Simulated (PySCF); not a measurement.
Spirohexane, C6H10.
Bonds: C1–C2, C2–C3, C3–C4, C3–C5, C5–C6, C1–C4, C3–C6. Hydrogens: H7, H8 on C1; H9, H10 on C2; H11, H12 on C4; H13, H14 on C5; H15, H16 on C6.

Computed by this run: PySCF, PBE0-D3(BJ)/def2-SVP geometry optimisation, gas phase; density fitting, grid level 1; the optimiser is geomeTRIC in internal coordinates, started from an MMFF94s structure.

Step 1: E = -6371.8104 eV
```
atom  x, y, z in Å  |  force x, y, z in eV/Å
C1      1.7671   -0.3092   -0.0324   -0.351  -0.283  -0.183
C2      0.6847   -0.4104    1.0658   -0.265   0.663   0.144
C3     -0.3273    0.1892    0.0758    0.781  -1.164  -0.562
C4      0.8283    0.6086   -0.8480   -0.287   0.498   0.442
C5     -1.4777   -0.6240   -0.4428   -0.172   0.302   0.140
C6     -1.7035    0.7059    0.2470    0.034  -0.003   0.005
H7      1.9000   -1.2762   -0.5373    0.077  -0.045  -0.019
H8      2.7608    0.0748    0.2465   -0.118   0.051   0.019
H9      0.8714    0.3008    1.8871    0.098  -0.119   0.125
H10     0.4377   -1.3995    1.4830    0.096   0.033  -0.002
H11     1.0642    1.6738   -0.6910    0.121   0.030  -0.155
H12     0.6936    0.4149   -1.9240    0.093   0.010   0.039
H13    -1.6275   -0.6759   -1.5267   -0.015   0.030   0.038
H14    -1.7491   -1.5385    0.0955   -0.011   0.050   0.004
H15    -1.9996    1.5659   -0.3627   -0.043  -0.040   0.007
H16    -2.1220    0.7037    1.2589   -0.040  -0.011  -0.041
```

Step 2: E = -6371.8593 eV
```
atom  x, y, z in Å  |  force x, y, z in eV/Å
C1      1.7455   -0.3202   -0.0399    0.116  -0.071  -0.030
C2      0.6828   -0.3949    1.0790   -0.070   0.243  -0.114
C3     -0.3126    0.1652    0.0641   -0.046  -0.396  -0.215
C4      0.8270    0.6280   -0.8426   -0.099   0.046   0.254
C5     -1.4815   -0.6306   -0.4469    0.020   0.102   0.054
C6     -1.6918    0.6900    0.2396   -0.026   0.150   0.081
H7      1.8742   -1.2891   -0.5462   -0.012   0.021   0.011
H8      2.7379    0.0613    0.2374    0.044   0.003   0.005
H9      0.8923    0.3167    1.8957   -0.009  -0.026  -0.017
H10     0.4497   -1.3785    1.5130    0.038  -0.025   0.007
H11     1.0854    1.6882   -0.6802   -0.009  -0.028  -0.014
H12     0.7077    0.4505   -1.9217    0.040  -0.010  -0.020
H13    -1.6432   -0.6763   -1.5282    0.019  -0.013  -0.001
H14    -1.7645   -1.5389    0.0939    0.020  -0.009  -0.006
H15    -1.9929    1.5468   -0.3710   -0.013   0.001   0.010
H16    -2.1149    0.6857    1.2488   -0.013   0.011  -0.007
```

Step 3: E = -6371.8659 eV
```
atom  x, y, z in Å  |  force x, y, z in eV/Å
C1      1.7501   -0.3236   -0.0414    0.067   0.059   0.037
C2      0.6829   -0.3901    1.0734   -0.012  -0.002   0.002
C3     -0.3157    0.1548    0.0583   -0.084  -0.190  -0.107
C4      0.8261    0.6260   -0.8356   -0.011   0.002  -0.006
C5     -1.4898   -0.6307   -0.4476    0.036   0.042   0.025
C6     -1.6938    0.6902    0.2396    0.030   0.111   0.062
H7      1.8800   -1.2919   -0.5472   -0.030   0.007   0.002
H8      2.7424    0.0603    0.2373    0.009  -0.011  -0.005
H9      0.8921    0.3244    1.8863   -0.023   0.010  -0.009
H10     0.4601   -1.3733    1.5146    0.014  -0.017   0.023
H11     1.0837    1.6848   -0.6687   -0.024   0.000   0.010
H12     0.7178    0.4540   -1.9171    0.018   0.009  -0.026
H13    -1.6512   -0.6769   -1.5288    0.005  -0.011  -0.007
H14    -1.7723   -1.5392    0.0928    0.005  -0.012  -0.004
H15    -1.9947    1.5478   -0.3697    0.001   0.003   0.000
H16    -2.1167    0.6874    1.2487    0.000   0.002   0.002
```

Q: Estimate the geometry and energy of step 4. (The exact step hangs on the optimiser's Hessian estimate; all steps are aligned on step 3, rigid shifts and turns removed.)

A: E = -6371.8697 eV, largest force 0.110 eV/Å
```
atom  x, y, z in Å  |  force x, y, z in eV/Å
C1      1.7546   -0.3217   -0.0401    0.012   0.094   0.051
C2      0.6812   -0.3931    1.0696    0.047  -0.076   0.038
C3     -0.3171    0.1414    0.0511   -0.087  -0.057  -0.036
C4      0.8243    0.6214   -0.8362    0.057  -0.013  -0.078
C5     -1.4979   -0.6309   -0.4483    0.004  -0.004  -0.001
C6     -1.6895    0.6922    0.2410    0.035   0.054   0.031
H7      1.8891   -1.2891   -0.5450   -0.019  -0.010  -0.007
H8      2.7442    0.0683    0.2417   -0.007  -0.017  -0.010
H9      0.8812    0.3273    1.8790   -0.021   0.021   0.004
H10     0.4691   -1.3765    1.5182    0.003   0.006  -0.002
H11     1.0719    1.6811   -0.6636   -0.022   0.016   0.012
H12     0.7274    0.4548   -1.9207    0.002   0.001   0.006
H13    -1.6610   -0.6773   -1.5294   -0.008  -0.003  -0.001
H14    -1.7819   -1.5392    0.0918   -0.008  -0.002  -0.003
H15    -1.9863    1.5527   -0.3662    0.007  -0.002  -0.007
H16    -2.1083    0.6926    1.2519    0.006  -0.007   0.003
```

The energy changes by -0.0037 eV. The first-order estimate −F·Δx gives -0.0049 eV and the mean of the old and new forces, exact on a quadratic surface, -0.0035 eV. The step makes an angle of 66° with the force vector and moves no atom by more than 0.015 Å.

What follows is the cost of the whole optimisation. Hardware: one thread, Arm Neoverse V1 (aarch64), no GPU, shared host with 32 logical CPUs at a one-minute load of 9.4. Cost: 75 s of wall time, 0.58 GiB resident at most.
